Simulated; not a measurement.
Cartesian coordinates (Å):
```xyz
5

C     -0.1456    -0.0089     0.0037
Cl     1.6235     0.0995    -0.0418
H     -0.4812    -0.5831    -0.8567
H     -0.4401    -0.5047     0.9257
H     -0.5567     0.9972    -0.0310
```
Charge +1, spin multiplicity 2.

Level of theory: frozen-core CCSD(T)/cc-pVTZ // PBE0-D4/def2-TZVP. The geometry is that of the parent before the electron was removed.

```yaml
HF energy: -498.77035 Ha
MP2 correlation energy: -0.33019 Ha
```

### Question
Estimate the CCSD correlation energy, the (T) correction, the total energy and the T1 diagnostic.

### Answer

```yaml
CCSD correlation energy: -0.36769 Ha
"(T) correction": -0.01375 Ha
CCSD(T) total energy: -499.15180 Ha
T1 diagnostic: 0.021
```
